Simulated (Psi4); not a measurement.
# SiH3S (SMILES [SiH2]S): U-r2SCAN/def2-TZVPPD (sweep point 5)

What is the vertical doublet–quartet gap of SiH3S at U-r2SCAN/def2-TZVPPD (sweep point 5)? 

The results are computed with Psi4 1.11.

## Step 1: The system as given

The species is SiH3S (5 atoms), meant as a doublet with charge 0. SMILES: `[SiH2]S`. Geometry: relaxed at PBE0-D4/def2-TZVP. This is one conformer, not always the lowest.

Bond lengths: Si1–S2 2.132 Å, Si1–H3 1.492 Å, Si1–H4 1.488 Å, S2–H5 1.344 Å. Angles: Si1–S2–H5 94.7°, S2–Si1–H3 111.4°, S2–Si1–H4 105.0°, H3–Si1–H4 110.5°.

## Step 2: A single-point energy at U-r2SCAN/def2-TZVPPD (sweep point 5)

Contents of h3ssi.py:

```python
import psi4

psi4.set_memory(1600000000)
psi4.set_num_threads(1)
psi4.core.set_output_file('h3ssi.out', False)

mol = psi4.geometry("""
0 2
Si    -0.096300    -0.694000    -0.309300
S      0.273100     1.406000    -0.294500
H     -0.094500    -1.256800     1.073000
H     -1.440300    -0.843200    -0.929900
H      1.407800     1.314300     0.419300
symmetry c1
""")

options = {'basis': 'def2-TZVPPD', 'reference': 'uks', 'puream': True, 'scf_type': 'pk', 'dft_radial_points': 99, 'dft_spherical_points': 590, 'maxiter': 150}
psi4.set_options(options)

energy_value = psi4.energy('r2scan', molecule=mol)
print(f'r2scan energy: {energy_value:.10f} Eh')
for k, v in sorted(psi4.core.scalar_variables().items()):
    print(f'{k:45s} {v:18.10f}')
```

Command:

```console
python h3ssi.py
```

h3ssi.out:

```text
[...]
  Running in c1 symmetry.
[...]
  Nuclear repulsion =   80.927895414172028
[...]
  Multiplicity = 2
[...]
  Nalpha       = 17
  Nbeta        = 16
[...]
    Number of basis functions: 150
[...]
   @UKS iter   1:  -689.34213920551292   -2.09547e-01   3.36906e-03 DIIS/ADIIS
[...]
   @UKS iter   9:  -689.42926542447697   -3.22935e-08   2.24598e-07 DIIS
[...]
   @S^2 Observed:                7.549008955E-01
[...]
    Orbital Energies [Eh]
    ---------------------
    Alpha Occupied:
       1A    -88.546855     2A    -65.846098     3A     -7.861071
       4A     -5.805645     5A     -5.803020     6A     -5.799281
       7A     -5.223534     8A     -3.568098     9A     -3.564985
      10A     -3.563076    11A     -0.710948    12A     -0.499000
      13A     -0.398573    14A     -0.335206    15A     -0.323488
      16A     -0.273061    17A     -0.194094
    Alpha Virtual:
      18A     -0.022805    19A     -0.016836    20A      0.011213
      21A      0.025444    22A      0.039426    23A      0.052834
      24A      0.056273    25A      0.058542    26A      0.087615
[...]
  @UKS Final Energy:  -689.42926542447697
   => Energetics <=
    Nuclear Repulsion Energy =             80.9278954141720277
    One-Electron Energy =               -1114.0720637844624434
    Two-Electron Energy =                 391.3697937359282264
    DFT Exchange-Correlation Energy =     -47.6548907901147700
    Empirical Dispersion Energy =           0.0000000000000000
    VV10 Nonlocal Energy =                  0.0000000000000000
    Total Energy =                       -689.4292654244769665
[...]
 Multipole Moments:
 ------------------------------------------------------------------------------------
     Multipole            Electronic (a.u.)      Nuclear  (a.u.)        Total (a.u.)
 ------------------------------------------------------------------------------------
 L = 1.  Multiply by 2.5417464519 to convert [e a0] to [Debye]
 Dipole X            :          0.5964619           -0.3823928            0.2140692
 Dipole Y            :          1.6691407           -1.8386631           -0.1695224
 Dipole Z            :         -1.1253031            1.3077779            0.1824748
 Magnitude           :                                                    0.3284212
[...]
```

On the terminal:

```text
r2scan energy: -689.4292654245 Eh
CURRENT ENERGY                                   -689.4292654245
CURRENT REFERENCE ENERGY                         -689.4292654245
DD SOLVATION ENERGY                                 0.0000000000
DFT FUNCTIONAL TOTAL ENERGY                      -689.4292654245
DFT TOTAL ENERGY                                 -689.4292654245
DFT VV10 ENERGY                                     0.0000000000
DFT XC ENERGY                                     -47.6548907901
GRID ELECTRONS ALPHA                               17.0000000411
GRID ELECTRONS BETA                                16.0000000528
GRID ELECTRONS TOTAL                               33.0000000938
NUCLEAR REPULSION ENERGY                           80.9278954142
ONE-ELECTRON ENERGY                             -1114.0720637845
PCM POLARIZATION ENERGY                             0.0000000000
PE ENERGY                                           0.0000000000
SCF ITERATION ENERGY                             -689.4292654245
SCF ITERATIONS                                      9.0000000000
SCF TOTAL ENERGY                                 -689.4292654245
TWO-ELECTRON ENERGY                               391.3697937359
XC GRID RADIAL POINTS                              99.0000000000
XC GRID SPHERICAL POINTS                          590.0000000000
XC GRID TOTAL POINTS                           282927.0000000000
```

Run time: 81 s. Hardware: 1 thread of Intel Xeon Platinum 8488C (Sapphire Rapids), shared host; peak memory 1.2 GiB.

## Step 3: The quartet, same level

Contents of h3ssi.py:

```python
import psi4

psi4.set_memory('1600 MB')
psi4.set_num_threads(1)
psi4.set_output_file('output.dat', False)

m = psi4.geometry("""
0 4
Si    -0.096300    -0.694000    -0.309300
S      0.273100     1.406000    -0.294500
H     -0.094500    -1.256800     1.073000
H     -1.440300    -0.843200    -0.929900
H      1.407800     1.314300     0.419300
symmetry c1
""")

psi4.set_options({
    'basis': 'def2-TZVPPD',
    'reference': 'uks',
    'puream': True,
    'scf_type': 'pk',
    'dft_radial_points': 99,
    'dft_spherical_points': 590,
    'maxiter': 150,
})

energy_value = psi4.energy("R2SCAN", molecule=m)
print(f'R2SCAN energy: {energy_value:.10f} Eh')
for k, v in sorted(psi4.core.scalar_variables().items()):
    print(f'{k:45s} {v:18.10f}')
```

Command:

```console
python h3ssi.py
```

output.dat:

```text
[...]
  Running in c1 symmetry.
[...]
  Nuclear repulsion =   80.927895414172028
[...]
  Multiplicity = 4
[...]
  Nalpha       = 18
  Nbeta        = 15
[...]
    Number of basis functions: 150
[...]
   @UKS iter   1:  -689.09599042348600    3.66015e-02   3.38767e-03 ADIIS/DIIS
[...]
   @UKS iter  13:  -689.21995175698009   -1.37575e-07   9.85038e-07 DIIS
[...]
   @S^2 Observed:                3.761015911E+00
[...]
    Orbital Energies [Eh]
    ---------------------
    Alpha Occupied:
       1A    -88.627126     2A    -65.875366     3A     -7.937174
       4A     -5.889046     5A     -5.878193     6A     -5.876014
       7A     -5.252684     8A     -3.598223     9A     -3.594151
      10A     -3.591570    11A     -0.786633    12A     -0.531480
      13A     -0.442161    14A     -0.379900    15A     -0.374828
      16A     -0.348482    17A     -0.232522    18A     -0.075994
    Alpha Virtual:
      19A     -0.055208    20A     -0.017005    21A     -0.005197
      22A      0.010758    23A      0.024297    24A      0.032869
      25A      0.035939    26A      0.052512    27A      0.062989
[...]
  @UKS Final Energy:  -689.21995175698009
   => Energetics <=
    Nuclear Repulsion Energy =             80.9278954141720277
    One-Electron Energy =               -1112.3650693150034385
    Two-Electron Energy =                 389.8368935482176312
    DFT Exchange-Correlation Energy =     -47.6196714043664286
    Empirical Dispersion Energy =           0.0000000000000000
    VV10 Nonlocal Energy =                  0.0000000000000000
    Total Energy =                       -689.2199517569800946
[...]
 Multipole Moments:
 ------------------------------------------------------------------------------------
     Multipole            Electronic (a.u.)      Nuclear  (a.u.)        Total (a.u.)
 ------------------------------------------------------------------------------------
 L = 1.  Multiply by 2.5417464519 to convert [e a0] to [Debye]
 Dipole X            :         -0.0253099           -0.3823928           -0.4077027
 Dipole Y            :          1.5574661           -1.8386631           -0.2811970
 Dipole Z            :         -1.5437031            1.3077779           -0.2359252
 Magnitude           :                                                    0.5485927
[...]
```

On the terminal:

```text
R2SCAN energy: -689.2199517570 Eh
CURRENT ENERGY                                   -689.2199517570
CURRENT REFERENCE ENERGY                         -689.2199517570
DD SOLVATION ENERGY                                 0.0000000000
DFT FUNCTIONAL TOTAL ENERGY                      -689.2199517570
DFT TOTAL ENERGY                                 -689.2199517570
DFT VV10 ENERGY                                     0.0000000000
DFT XC ENERGY                                     -47.6196714044
GRID ELECTRONS ALPHA                               18.0000002487
GRID ELECTRONS BETA                                15.0000000157
GRID ELECTRONS TOTAL                               33.0000002643
NUCLEAR REPULSION ENERGY                           80.9278954142
ONE-ELECTRON ENERGY                             -1112.3650693150
PCM POLARIZATION ENERGY                             0.0000000000
PE ENERGY                                           0.0000000000
SCF ITERATION ENERGY                             -689.2199517570
SCF ITERATIONS                                     13.0000000000
SCF TOTAL ENERGY                                 -689.2199517570
TWO-ELECTRON ENERGY                               389.8368935482
XC GRID RADIAL POINTS                              99.0000000000
XC GRID SPHERICAL POINTS                          590.0000000000
XC GRID TOTAL POINTS                           282927.0000000000
```

Wall time 1.8 min (1 thread of Intel Xeon Platinum 8488C (Sapphire Rapids), shared host); peak memory 1.2 GiB.

## Step 4: What came out

Level: U-r2SCAN/def2-TZVPPD (sweep point 5).

| quantity | value |
| --- | --- |
| doublet: total energy | -689.42927 Eh |
| doublet: dipole moment | 0.83 D |
| doublet: HOMO energy (highest over α and β) | -5.28 eV |
| doublet: LUMO energy (lowest over α and β) | -3.01 eV |
| doublet: ⟨S²⟩ | 0.755 |
| quartet: total energy | -689.21995 Eh |
| quartet: dipole moment | 1.39 D |
| quartet: HOMO energy (highest over α and β) | -2.07 eV |
| quartet: ⟨S²⟩ | 3.761 |
| vertical energy of the quartet above the doublet | 5.696 eV |

What this shows: At this shape the quartet lies 5.70 eV (550 kJ/mol) above the doublet.
